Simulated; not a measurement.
Program: an electronic-structure code.

Input:

```yaml
crystal:
  periodic: [false, false, false]
  atoms:
    - { symbol: O, position_ang: [-0.970449, 0.883606, -0.541944] }
    - { symbol: C, position_ang: [-0.074533, 0.195954, 0.302832] }
    - { symbol: O, position_ang: [1.255761, 0.585588, 0.008923] }
    - { symbol: O, position_ang: [-0.087257, -1.230569, 0.094494] }
    - { symbol: H, position_ang: [-0.586007, 0.90717, -1.445753] }
    - { symbol: H, position_ang: [-0.377328, 0.458253, 1.321868] }
    - { symbol: H, position_ang: [1.826539, -0.211124, 0.027552] }
    - { symbol: H, position_ang: [-0.820449, 0.983606, -0.541944] }
basis:
  gaussian: { orbitals: "6-31G" }
hamiltonian:
  xc: r2scan
  dispersion: d4
md:
  timestep: 3.0
  n_steps: 25
  ensemble: nvt_langevin
  temperature: 500.0
  initial_velocities: maxwell_boltzmann
  seed: 554226
  friction: 0.05
scf:
  lower_state_search: "off"
```

Run as:

```bash
$ dft run input.yaml --threads 1 --pin off --max-ram 2048MiB --backend cpu --events-out ev --progress --plain --runs-dir out
```

Q: Is this a sound run?

A: The last atom was typed 0.18 Å from the first. The program accepted the input, but its numbers aren't properties of this system. The run went to its last step.

```
md step     0: t =     0.00 fs  T =   437.5 K  F+E_penalty+E_count = -6944.37864944 eV  E_kin = 0.452410 eV  (16 SCF iters)
md step     2: t =     6.00 fs  T = 44144387.7 K  F+E_penalty+E_count = -7221.26389827 eV  E_kin = 45648.828073 eV  (105 SCF iters)
md step     3: t =     9.00 fs  T = 32715866.6 K  F+E_penalty+E_count = -7221.56667385 eV  E_kin = 33830.823062 eV  (100 SCF iters)
md step     4: t =    12.00 fs  T = 24225521.2 K  F+E_penalty+E_count = -7221.40869023 eV  E_kin = 25051.126780 eV  (104 SCF iters)
md step     5: t =    15.00 fs  T = 17937096.3 K  F+E_penalty+E_count = -7220.82758208 eV  E_kin = 18548.392405 eV  (79 SCF iters)
md step     6: t =    18.00 fs  T = 13277253.5 K  F+E_penalty+E_count = -7220.64646051 eV  E_kin = 13729.742213 eV  (165 SCF iters)
md step     7: t =    21.00 fs  T = 9846263.4 K  F+E_penalty+E_count = -7220.62468498 eV  E_kin = 10181.823972 eV  (86 SCF iters)
md step     8: t =    24.00 fs  T = 7307769.3 K  F+E_penalty+E_count = -7217.85859753 eV  E_kin = 7556.817990 eV  (47 SCF iters)
[... lines left out ...]
md step    22: t =    66.00 fs  T = 115897.6 K  F+E_penalty+E_count = -7215.18778053 eV  E_kin = 119.847420 eV  (33 SCF iters)
md step    23: t =    69.00 fs  T = 86684.8 K  F+E_penalty+E_count = -7214.01794858 eV  E_kin = 89.639017 eV  (42 SCF iters)
md step    24: t =    72.00 fs  T = 65542.1 K  F+E_penalty+E_count = -7214.45720908 eV  E_kin = 67.775736 eV  (47 SCF iters)
md step    25: t =    75.00 fs  T = 48535.5 K  F+E_penalty+E_count = -7214.48220971 eV  E_kin = 50.189579 eV  (40 SCF iters)
Total energy: -7214.48222407 eV, -265.1273315830 hartree
Atom 0 at   -40.335098   -25.910200    -0.843069 Å, force     0.000049     0.000030    -0.000001 eV/Å
Atom 1 at    -0.028619    -0.172319    -0.085929 Å, force     1.991872    -1.256796     0.139805 eV/Å
Atom 2 at     0.593592     0.871470    -0.176885 Å, force    -1.640984    -1.048794     0.070175 eV/Å
Atom 3 at    -0.249777    -1.365376     0.097540 Å, force    -0.443017     2.307175    -0.350108 eV/Å
Atom 4 at    -1.564501     0.059822    -1.860966 Å, force     0.091721    -0.001842     0.140307 eV/Å
Atom 5 at    -3.702368     3.790223     2.790001 Å, force     0.000407     0.000248    -0.000189 eV/Å
Atom 6 at    10.828870    -5.666418    -2.092603 Å, force    -0.000049    -0.000020     0.000012 eV/Å
Atom 7 at   627.987203   424.753393     1.382780 Å, force     0.000000    -0.000000    -0.000000 eV/Å
Dipole moment:    36.713815    24.405396     0.170449 e Å
```

Run time: the r2SCAN-D4/6-31G dynamics run behind this (8 atoms in its input) took 72 s (wall time) on one thread of Intel Xeon Platinum 8375C (Ice Lake), with a peak memory of 0.12 GiB. The host was shared, and the program was a development build.
